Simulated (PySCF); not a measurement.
dichloromethane (CH₂Cl₂), SMILES ClCCl. Heavy atoms are numbered as in [Cl:1][CH2:2][Cl:3]. Hydrogens are named by the atom that carries them.

Geometry: r2SCAN-D4/def2-TZVP.

The numbers are results of PBE0/def2-TZVPD run with PySCF, not measurements.

Mulliken values depend strongly on the basis, most of all with diffuse functions as here. ESP charges are fitted to the potential on shells at 1.4 to 2.0 van der Waals radii. Atomic charges (e), one atom of each kind:

```csv
atom,meta-Löwdin,ESP fit,IAO,Mulliken
Cl1,-0.08,0.00,___,-0.21
C2 (CH2),-0.16,-0.60,___,0.06
H on C2,0.16,0.30,___,0.18
```

**Question.** What belongs in the gaps? (An estimate is asked for; the answer gives what the named calculation found.)

**Answer.** 
- Cl1, IAO: -0.06
- C2 (CH2), IAO: -0.26
- H on C2, IAO: 0.19
